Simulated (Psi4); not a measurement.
**CH3AlO (SMILES [CH3][Al]=[O]) at B3LYP/def2-QZVP (density fitting, sweep point 5)**

Aim: the vertical singlet–triplet gap of CH3AlO at B3LYP/def2-QZVP (density fitting, sweep point 5), from 2 runs. Input form: a Python script.

The calculation is run with Psi4 1.11.

## (1) The molecule

CH3AlO has 6 atoms, charge 0, and is taken as a singlet. As SMILES, `[CH3][Al]=[O]`. The coordinates come from a PBE0-D4/def2-TZVP relaxation.

Bond lengths: C1–Al2 1.935 Å, Al2–O3 1.596 Å, C1–H4 1.092 Å, C1–H5 1.092 Å, C1–H6 1.092 Å. Angles: C1–Al2–O3 180.0°, Al2–C1–H4 110.5°, Al2–C1–H5 110.5°, Al2–C1–H6 110.5°, H4–C1–H5 108.4°, H4–C1–H6 108.4°, H5–C1–H6 108.4°.

## (2) The energy at B3LYP/def2-QZVP (density fitting, sweep point 5)

Contents of job.py:

```python
import psi4

psi4.set_memory(1600000000)
psi4.set_num_threads(1)
psi4.set_output_file('output.dat', False)

molecule = psi4.geometry("""
C     -0.412500     0.498200    -0.315400
Al     0.696700    -0.841400     0.532500
O      1.611700    -1.946300     1.232100
H      0.065200     1.479100    -0.263900
H     -1.383600     0.560900     0.180800
H     -0.577400     0.249400    -1.366100
symmetry c1
""")

psi4.set_options({
    'basis': 'def2-QZVP',
    'puream': True,
    'scf_type': 'df',
    'dft_radial_points': 99,
    'dft_spherical_points': 590,
})

e, wfn = psi4.energy('b3lyp', molecule=molecule, return_wfn=True)
print(f'total energy {e:.8f} hartree = {e * 27.211386:.5f} eV')
for k, v in sorted(psi4.core.scalar_variables().items()):
    print(f'{k:45s} {v:18.10f}')
```

Started as:

```console
$ python job.py
```

output.dat:

```text
Psi4 1.11 release

   => Loading Basis Set <=

    Name: DEF2-QZVP
    Role: ORBITAL
    Keyword: BASIS

         ---------------------------------------------------------
                                   SCF
                              RKS Reference
                        1 Threads,   1525 MiB Core
         ---------------------------------------------------------

  ==> Geometry <==

    Molecular point group: c1
    Full point group: C1

    Geometry (in Angstrom), charge = 0, multiplicity = 1:

       Center              X                  Y                   Z               Mass
    ------------   -----------------  -----------------  -----------------  -----------------
         C           -1.062783685352     1.283501906255    -0.812463779301    12.000000000000
         AL           0.046416314648    -0.056098093745     0.035436220699    26.981538530000
         O            0.961416314648    -1.160998093745     0.735036220699    15.994914619570
         H           -0.585083685352     2.264401906255    -0.760963779301     1.007825032230
         H           -2.033883685352     1.346201906255    -0.316263779301     1.007825032230
         H           -1.227683685352     1.034701906255    -1.863163779301     1.007825032230

  Running in c1 symmetry.

  Rotational constants: A =      5.32716  B =      0.16349  C =      0.16349 [cm^-1]
  Rotational constants: A = 159704.10692  B =   4901.19186  C =   4901.18982 [MHz]
  Nuclear repulsion =   83.909553177892164

  Charge       = 0
  Multiplicity = 1
  Electrons    = 30
  Nalpha       = 15
  Nbeta        = 15

  ==> Algorithm <==

  SCF Algorithm Type is DF.
  DIIS enabled.
  MOM disabled.
  Fractional occupation disabled.
  Guess Type is SAD.
  Energy threshold   = 1.00e-06
  Density threshold  = 1.00e-06
  Integral threshold = 1.00e-12

  ==> Primary Basis <==

  Basis Set: DEF2-QZVP
    Blend: DEF2-QZVP
    Number of shells: 86
    Number of basis functions: 274
    Number of Cartesian functions: 335
    Spherical Harmonics?: true
    Max angular momentum: 4

  ==> DFT Potential <==

   => LibXC <=

    Version 7.1.2

   => Composite Functional: B3LYP <=

    B3LYP Hyb-GGA Exchange-Correlation Functional

    Deriv               =              1
    GGA                 =           TRUE
    Meta                =          FALSE

    Exchange Hybrid     =           TRUE
    MP2 Hybrid          =          FALSE

   => Exchange Functionals <=

    0.0800   Slater exchange
    0.7200         Becke 88

   => Exact (HF) Exchange <=

    0.2000               HF

   => Correlation Functionals <=

    0.1900   Vosko, Wilk & Nusair (VWN5_RPA)
    0.8100   Lee, Yang & Parr

   => LibXC Density Thresholds  <==

    XC_HYB_GGA_XC_B3LYP:  1.00E-15

   => Molecular Quadrature <=

    Radial Scheme          =       TREUTLER
    Pruning Scheme         =           NONE
    Nuclear Scheme         =       TREUTLER

    Blocking Scheme        =         OCTREE
    BS radius alpha        =              1
    Pruning alpha          =              1
    Radial Points          =             99
    Spherical Points       =            590
    Total Points           =         336756
    Total Blocks           =           2457
    Max Points             =            256
    Max Functions          =            260
    Weights Tolerance      =       1.00E-15

   => Loading Basis Set <=

    Name: (DEF2-QZVP AUX)
    Role: JKFIT
    Keyword: DF_BASIS_SCF

  ==> Integral Setup <==

  DFHelper Memory: AOs need 0.189 GiB; user supplied 0.189 GiB.
  SCF_SUBTYPE=INCORE selected. In-core MEM_DF algorithm will be used.
  Using in-core AOs.

  ==> MemDFJK: Density-Fitted J/K Matrices <==

    J tasked:                   Yes
    K tasked:                   Yes
    wK tasked:                   No
    Memory [MiB]:               193
    Algorithm:                 Core
    Schwarz Cutoff:           1E-12
    Mask sparsity (%):       7.6349
    Fitting Condition:        1E-10

   => Auxiliary Basis Set <=

  Basis Set: (DEF2-QZVP AUX)
    Blend: DEF2-UNIVERSAL-JKFIT
    Number of shells: 106
    Number of basis functions: 334
    Number of Cartesian functions: 397
    Spherical Harmonics?: true
    Max angular momentum: 4

  Cached 33.3% of DFT collocation blocks in 0.647 [GiB].

  Minimum eigenvalue in the overlap matrix is 1.1234814062E-04.
  Reciprocal condition number of the overlap matrix is 1.2279149737E-05.
    Using symmetric orthogonalization.

  ==> Pre-Iterations <==

  SCF Guess: Superposition of Atomic Densities via on-the-fly atomic UHF (no occupation information).

   -------------------------
    Irrep   Nso     Nmo
   -------------------------
     A        274     274
   -------------------------
    Total     274     274
   -------------------------

  ==> Iterations <==

                           Total Energy        Delta E     RMS |[F,P]|

   @DF-RKS iter SAD:  -356.75940617932145   -3.56759e+02   0.00000e+00
   @DF-RKS iter   1:  -356.92832725787503   -1.68921e-01   4.78147e-03 DIIS/ADIIS
   @DF-RKS iter   2:  -351.17663617391378    5.75169e+00   9.10502e-03 DIIS/ADIIS
   @DF-RKS iter   3:  -357.03243287988352   -5.85580e+00   4.00359e-03 DIIS/ADIIS
   @DF-RKS iter   4:  -357.58011026094994   -5.47677e-01   1.37462e-03 DIIS/ADIIS
   @DF-RKS iter   5:  -357.65826223060719   -7.81520e-02   3.41460e-04 DIIS/ADIIS
   @DF-RKS iter   6:  -357.66117046387507   -2.90823e-03   1.56638e-04 DIIS/ADIIS
   @DF-RKS iter   7:  -357.66163239373299   -4.61930e-04   7.87641e-05 DIIS
   @DF-RKS iter   8:  -357.66182040225431   -1.88009e-04   1.96384e-05 DIIS
   @DF-RKS iter   9:  -357.66183107713977   -1.06749e-05   7.69862e-06 DIIS
   @DF-RKS iter  10:  -357.66183298112861   -1.90399e-06   8.59641e-07 DIIS
   @DF-RKS iter  11:  -357.66183300512830   -2.39997e-08   8.03593e-08 DIIS
  Energy and wave function converged.

  ==> Post-Iterations <==

   Electrons on quadrature grid:
      Ntotal   =   29.9999996510 ; deviation = -3.490e-07

    Orbital Energies [Eh]
    ---------------------

    Doubly Occupied:

       1A    -56.022525     2A    -19.051068     3A    -10.199497
       4A     -4.131196     5A     -2.686271     6A     -2.686271
       7A     -2.677030     8A     -0.846046     9A     -0.728657
      10A     -0.445484    11A     -0.445462    12A     -0.385335
      13A     -0.289676    14A     -0.259281    15A     -0.259281

    Virtual:

      16A     -0.069898    17A     -0.026862    18A     -0.026861
      19A      0.017907    20A      0.045819    21A      0.045824
      22A      0.084649    23A      0.085141    24A      0.085144
      25A      0.095745    26A      0.118536    27A      0.118539
      28A      0.147269    29A      0.170060    30A      0.170073
      31A      0.218313    32A      0.218321    33A      0.271683
      34A      0.283481    35A      0.283496    36A      0.291955
      37A      0.378977    38A      0.390049    39A      0.390054
      40A      0.409068    41A      0.432102    42A      0.437055
      43A      0.437059    44A      0.451551    45A      0.464429
      46A      0.469091    47A      0.469105    48A      0.502792
      49A      0.502810    50A      0.502859    51A      0.528379
      52A      0.528392    53A      0.550144    54A      0.602072
      55A      0.602107    56A      0.627226    57A      0.627237
      58A      0.654298    59A      0.726014    60A      0.788885
      61A      0.788886    62A      0.850278    63A      0.887071
      64A      0.887094    65A      0.893707    66A      0.973006
      67A      0.973052    68A      0.994149    69A      1.012566
      70A      1.012588    71A      1.021176    72A      1.072466
      73A      1.088542    74A      1.088580    75A      1.134720
      76A      1.239341    77A      1.239352    78A      1.246260
      79A      1.246273    80A      1.281765    81A      1.329811
      82A      1.329821    83A      1.340250    84A      1.368911
      85A      1.368952    86A      1.474835    87A      1.474837
      88A      1.495103    89A      1.504440    90A      1.518763
      91A      1.518773    92A      1.548986    93A      1.567560
      94A      1.567561    95A      1.585197    96A      1.647997
      97A      1.698130    98A      1.698149    99A      1.797064
     100A      1.824968   101A      1.824990   102A      1.839588
     103A      1.852045   104A      1.852063   105A      1.937391
     106A      1.937449   107A      1.979056   108A      1.979076
     109A      2.018775   110A      2.077609   111A      2.133517
     112A      2.133543   113A      2.146019   114A      2.153782
     115A      2.181534   116A      2.181565   117A      2.230078
     118A      2.230082   119A      2.235549   120A      2.477706
     121A      2.477739   122A      2.525312   123A      2.527801
     124A      2.527869   125A      2.568551   126A      2.664945
     127A      2.689824   128A      2.689862   129A      2.800030
     130A      2.800084   131A      2.851172   132A      2.904663
     133A      2.910198   134A      2.910267   135A      2.935529
     136A      2.935578   137A      3.048273   138A      3.110939
     139A      3.174270   140A      3.221787   141A      3.221909
     142A      3.279263   143A      3.331774   144A      3.405847
     145A      3.463486   146A      3.463592   147A      3.607094
     148A      3.646090   149A      3.711895   150A      3.711911
     151A      3.798974   152A      3.798996   153A      3.799519
     154A      3.883761   155A      3.883797   156A      3.953277
     157A      4.048814   158A      4.048843   159A      4.158337
     160A      4.158347   161A      4.301713   162A      4.301726
     163A      4.341404   164A      4.341427   165A      4.390863
     166A      4.833505   167A      4.921098   168A      4.921115
     169A      5.216426   170A      5.216462   171A      5.265068
     172A      5.311723   173A      5.311732   174A      5.343792
     175A      5.607079   176A      5.607109   177A      5.720412
     178A      5.729024   179A      5.729045   180A      5.764336
     181A      5.829109   182A      5.829141   183A      5.897811
     184A      5.981717   185A      5.981801   186A      6.078583
     187A      6.095103   188A      6.210246   189A      6.210263
     190A      6.321797   191A      6.321888   192A      6.388868
     193A      6.463713   194A      6.463851   195A      6.470550
     196A      6.498331   197A      6.728763   198A      6.728785
     199A      6.872715   200A      6.972591   201A      7.001506
     202A      7.289645   203A      7.289754   204A      7.372798
     205A      7.372878   206A      7.377107   207A      7.580599
     208A      7.591247   209A      7.591257   210A      7.594665
     211A      7.626646   212A      7.626653   213A      7.692581
     214A      7.692656   215A      7.773402   216A      7.773421
     217A      8.005911   218A      8.205008   219A      8.228573
     220A      8.228666   221A      8.275485   222A      8.289732
     223A      8.289746   224A      8.335640   225A      8.335697
     226A      8.422822   227A      8.501399   228A      8.769495
     229A      8.769527   230A      8.775519   231A      8.825184
     232A      8.825328   233A      8.825808   234A      8.949194
     235A      8.949201   236A      8.955427   237A      8.957690
     238A      9.002001   239A      9.002003   240A      9.056620
     241A      9.056621   242A      9.325124   243A      9.633824
     244A      9.633826   245A      9.778162   246A      9.778179
     247A      9.812133   248A      9.960411   249A     10.192219
     250A     10.192429   251A     10.439175   252A     11.040637
     253A     11.040948   254A     11.281975   255A     11.281977
     256A     11.578136   257A     11.646452   258A     11.646510
     259A     11.796814   260A     11.797002   261A     12.124637
     262A     12.124648   263A     12.412737   264A     12.412742
     265A     12.618369   266A     12.804818   267A     13.096890
     268A     13.906299   269A     28.844896   270A     46.119735
     271A     47.984583   272A    147.929715   273A    252.922745
     274A    254.657073

    Final Occupation by Irrep:
              A
    DOCC [    15 ]
    NA   [    15 ]
    NB   [    15 ]

  @DF-RKS Final Energy:  -357.66183300512830

   => Energetics <=

    Nuclear Repulsion Energy =             83.9095531778921639
    One-Electron Energy =                -661.3616917015220906
    Two-Electron Energy =                 247.1108945161152235
    DFT Exchange-Correlation Energy =     -27.3205889976135019
    Empirical Dispersion Energy =           0.0000000000000000
    VV10 Nonlocal Energy =                  0.0000000000000000
    Total Energy =                       -357.6618330051283010

Computation Completed

Properties will be evaluated at   0.000000,   0.000000,   0.000000 [a0]

Properties computed using the SCF density matrix

 Multipole Moments:

 ------------------------------------------------------------------------------------
     Multipole            Electronic (a.u.)      Nuclear  (a.u.)        Total (a.u.)
 ------------------------------------------------------------------------------------

 L = 1.  Multiply by 2.5417464519 to convert [e a0] to [Debye]
 Dipole X            :          2.3228928           -3.6445458           -1.3216529
 Dipole Y            :         -2.8053695            4.4012802            1.5959107
 Dipole Z            :          1.7753429           -2.7858595           -1.0105166
 Magnitude           :                                                    2.3053940

 ------------------------------------------------------------------------------------

	total time  =         55 seconds =       0.92 minutes
```

On the terminal:

```text
total energy -357.66183301 hartree = -9732.47420 eV
CURRENT ENERGY                                   -357.6618330051
CURRENT REFERENCE ENERGY                         -357.6618330051
DD SOLVATION ENERGY                                 0.0000000000
DFT FUNCTIONAL TOTAL ENERGY                      -357.6618330051
DFT TOTAL ENERGY                                 -357.6618330051
DFT VV10 ENERGY                                     0.0000000000
DFT XC ENERGY                                     -27.3205889976
GRID ELECTRONS ALPHA                               14.9999998255
GRID ELECTRONS BETA                                14.9999998255
GRID ELECTRONS TOTAL                               29.9999996510
NUCLEAR REPULSION ENERGY                           83.9095531779
ONE-ELECTRON ENERGY                              -661.3616917015
PCM POLARIZATION ENERGY                             0.0000000000
PE ENERGY                                           0.0000000000
SCF ITERATION ENERGY                             -357.6618330051
SCF ITERATIONS                                     11.0000000000
SCF TOTAL ENERGY                                 -357.6618330051
TWO-ELECTRON ENERGY                               247.1108945161
XC GRID RADIAL POINTS                              99.0000000000
XC GRID SPHERICAL POINTS                          590.0000000000
XC GRID TOTAL POINTS                           336756.0000000000
```

It took 56 s on 1 thread of Intel Xeon Platinum 8259CL at 2.50GHz (Skylake/Cascade Lake), shared host; peak memory 1.1 GiB.

[end of part 1 of 2]
